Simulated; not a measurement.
**AlClO (SMILES [O]=[Al][Cl]): levels of theory compared**

We compute a comparison of 6 runs (PBE0/STO-3G, SVWN5/STO-3G, UPBE0/STO-3G, revPBE/STO-3G, CCSD/STO-3G, FCI/STO-3G) of AlClO. 

The results are computed with an electronic-structure code.

66 further runs of the same task are left out: 6 that didn't finish, 60 set aside as unsound or not needed.

**1. The molecule**

AlClO has 3 atoms, charge 0, and is taken as a singlet. SMILES: `[O]=[Al][Cl]`. The Cl3–Al2 distance was set to 2.517 Å, away from the relaxed value.

Bond lengths: O1–Al2 1.566 Å, Al2–Cl3 2.517 Å. Angles: O1–Al2–Cl3 180.0°.

**2. The energy at PBE0/STO-3G (run 1)**

run.yaml reads:

```yaml
crystal:
  periodic: [false, false, false]
  atoms:
    - {symbol: O, position_ang: [0.139010, 2.191445, 0.318139]}
    - {symbol: Al, position_ang: [0.040880, 0.644405, 0.093559]}
    - {symbol: Cl, position_ang: [-0.116820, -1.841490, -0.267330]}
basis:
  gaussian:
    orbitals: STO-3G
accuracy: high
hamiltonian:
  xc: pbe0
```

Run with:

```sh
dft run run.yaml --threads 1 --pin off --max-ram 2610MiB --events-out events.jsonl --progress --plain --runs-dir runs
```

What it wrote:

```text
Warning: RAYON_NUM_THREADS=1 ignored (pool sized by the plan → 1); use --threads N
Functional definition: PBE0
  name "PBE0"
  parameter a = 0.25
  parameter kappa = 0.804
  parameter beta = 0.06672455060314922
  exchange = (1 - a)*pbe_x(kappa = kappa, mu = beta*pi^2/3) + a*exact_x
  correlation = pbe_c(beta = beta)
385 factors; integrals over basis functions are off by at most 3.5e-8 eV
mean field evaluation 1: about -20903.4154 eV, gradient 4.5e1 eV
mean field evaluation 2: about -20757.3415 eV, gradient 2.0e2 eV
mean field evaluation 4: about -20912.3073 eV, gradient 1.4e1 eV
mean field evaluation 8: about -20912.9998 eV, gradient 7.2e-2 eV
mean field evaluation 16: about -20912.9873 eV, gradient 7.7e-6 eV
mean field -20912.98726131 eV, -768.5381065214 hartree, gradient 5.2e-9 eV, S^2 0.000000; 0 other end points of the search recorded, 0 dependent functions left out
reference -20912.98726247 eV, -768.5381065638 hartree; 19, 19 occupied and 4, 4 virtual orbitals, 385 factors
Total energy: -20912.98726247 eV, -768.5381065638 hartree
```

Run time: 0.84 s. Hardware: 1 thread of Arm Neoverse V2, shared host; peak memory 0.092 GiB.

**3. A single-point energy at SVWN5/STO-3G (run 2)**

run.yaml, as its differences from that of step 2:

```diff
@@ -9,4 +9,7 @@
     orbitals: STO-3G
+magnetization:
+  spin_polarized: false
+  initial_magnetization: 0
+hamiltonian:
+  xc: {name: SVWN5}
 accuracy: high
-hamiltonian:
-  xc: pbe0
```

Run with:

```sh
dft run run.yaml --threads 1 --pin off --max-ram 2610MiB --events-out events.jsonl --progress --plain --runs-dir runs
```

What it wrote:

```text
Warning: RAYON_NUM_THREADS=1 ignored (pool sized by the plan → 1); use --threads N
Functional definition: SVWN5
  name "SVWN5"
  exchange = slater_x
  correlation = vwn5_c
385 factors; integrals over basis functions are off by at most 3.5e-8 eV
mean field evaluation 1: about -20825.3513 eV, gradient 4.9e1 eV
mean field evaluation 2: about -20633.3325 eV, gradient 1.9e2 eV
mean field evaluation 4: about -20835.7782 eV, gradient 1.1e1 eV
mean field evaluation 8: about -20836.4923 eV, gradient 5.1e-1 eV
mean field evaluation 16: about -20836.4652 eV, gradient 2.1e-4 eV
mean field -20836.46516089 eV, -765.7259711993 hartree, gradient 4.8e-9 eV, S^2 0.000000; 0 other end points of the search recorded, 0 dependent functions left out
reference -20836.46516237 eV, -765.7259712537 hartree; 19, 19 occupied and 4, 4 virtual orbitals, 385 factors
Total energy: -20836.46516237 eV, -765.7259712537 hartree
```

Run time: 0.58 s. Hardware: 1 thread of Arm Neoverse V2, shared host.

**4. The energy at UPBE0/STO-3G (run 3)**

in.yaml reads:

```yaml
crystal:
  periodic: [false, false, false]
  atoms:
    - {symbol: O, position_ang: [0.139010, 2.191445, 0.318139]}
    - {symbol: Al, position_ang: [0.040880, 0.644405, 0.093559]}
    - {symbol: Cl, position_ang: [-0.116820, -1.841490, -0.267330]}
basis:
  gaussian:
    orbitals: STO-3G
hamiltonian:
  xc: pbe0
magnetization:
  spin_polarized: true
accuracy: high
```

Run with:

```sh
dft run in.yaml --threads 1 --pin off --max-ram 2610MiB --events-out events.jsonl --progress --plain --runs-dir runs
```

What it wrote:

```text
Warning: RAYON_NUM_THREADS=1 ignored (pool sized by the plan → 1); use --threads N
Functional definition: PBE0
  name "PBE0"
  parameter a = 0.25
  parameter kappa = 0.804
  parameter beta = 0.06672455060314922
  exchange = (1 - a)*pbe_x(kappa = kappa, mu = beta*pi^2/3) + a*exact_x
  correlation = pbe_c(beta = beta)
385 factors; integrals over basis functions are off by at most 3.5e-8 eV
mean field evaluation 1: about -20903.4154 eV, gradient 3.1e1 eV
mean field evaluation 2: about -20757.3415 eV, gradient 1.4e2 eV
mean field evaluation 4: about -20912.3073 eV, gradient 9.8e0 eV
mean field evaluation 8: about -20912.9998 eV, gradient 5.1e-2 eV
mean field evaluation 16: about -20912.9873 eV, gradient 5.5e-6 eV
mean field -20912.98726131 eV, -768.5381065214 hartree, gradient 1.5e-8 eV, S^2 0.000000; 1 other end points of the search recorded, 0 dependent functions left out
reference -20912.98726247 eV, -768.5381065638 hartree; 19, 19 occupied and 4, 4 virtual orbitals, 385 factors
Total energy: -20912.98726247 eV, -768.5381065638 hartree
```

Run time: 1.5 s. Hardware: 1 thread of Arm Neoverse V2, shared host; peak memory 0.13 GiB.

Runs 4 to 5 aren't shown in full; the table further down has their settings and results.

**5. The energy at FCI/STO-3G (run 6)**

job.yaml reads:

```yaml
crystal:
  periodic: [false, false, false]
  atoms:
    - {symbol: O, position_ang: [0.139010, 2.191445, 0.318139]}
    - {symbol: Al, position_ang: [0.040880, 0.644405, 0.093559]}
    - {symbol: Cl, position_ang: [-0.116820, -1.841490, -0.267330]}
basis:
  gaussian:
    orbitals: STO-3G
magnetization:
  spin_polarized: false
correlation:
  method: fci
  frozen_orbitals: {Al: 5, Cl: 5, O: 1}
accuracy: high
```

Run with:

```sh
dft run job.yaml --threads 1 --pin off --max-ram 2610MiB --events-out events.jsonl --progress --plain --runs-dir runs
```

What it wrote:

```text
Warning: RAYON_NUM_THREADS=1 ignored (pool sized by the plan → 1); use --threads N
Functional definition: HF
  name "HF"
  exchange = exact_x
  correlation = 0
385 factors; integrals over basis functions are off by at most 3.5e-8 eV
mean field evaluation 1: about -20875.1427 eV, gradient 3.7e1 eV
mean field evaluation 2: about -20875.1574 eV, gradient 3.7e1 eV
mean field evaluation 4: about -20881.6567 eV, gradient 2.5e0 eV
mean field evaluation 8: about -20881.6878 eV, gradient 1.1e-3 eV
mean field evaluation 16: about -20881.6838 eV, gradient 5.0e-9 eV
mean field -20881.68382308 eV, -767.3877263846 hartree, gradient 5.0e-9 eV, S^2 0.000000; 0 other end points of the search recorded, 0 dependent functions left out; unrestricted orbitals would lower it
11 core orbitals not correlated: weight in the atoms' cores, before any rotation towards them, 1.000 or more for the frozen orbitals, at most 0.000 for the correlated occupied ones
reference -20881.68382308 eV, -767.3877263846 hartree; 8, 8 occupied and 4, 4 virtual orbitals, 385 factors
state -20885.67740423 eV, -767.5344877849 hartree
Total energy: -20885.67740423 eV, -767.5344877849 hartree
```

It took 0.7 s on 1 thread of Arm Neoverse V2, shared host.

**6. The series**

| run | level | frozen core orbitals | energy (Eh) | wall time |
| --- | --- | --- | --- | --- |
| 1 | PBE0/STO-3G | – | -768.538107 | 0.84 s |
| 2 | SVWN5/STO-3G | – | -765.725971 | 0.58 s |
| 3 | UPBE0/STO-3G | – | -768.538107 | 1.5 s |
| 4 | revPBE/STO-3G | – | -768.712569 | 0.84 s |
| 5 | CCSD/STO-3G | 11 | -767.515486 | 0.18 s |
| 6 | FCI/STO-3G | 11 | -767.534488 | 0.7 s |

**7. What came out**

| quantity | value |
| --- | --- |
| run 6: total energy | -767.53449 Eh |
| run 6: correlation energy (11 core orbitals frozen) | -146.8 mEh |

Against full CI in this basis: CCSD +19.0 mEh. Totals of different functionals can't be ranked against each other. In run 5 the T1 diagnostic is large, so a single reference may not serve. In run 5 the log says that unrestricted orbitals would lower the reference, so the values rest on an unstable closed-shell determinant (other closed-shell runs at this shape may share the fault). In runs 1, 2, 3, 4, 5, 6 the basis is minimal, so the values are rough. All runs together took 4.6 s, the longest 1.5 s.
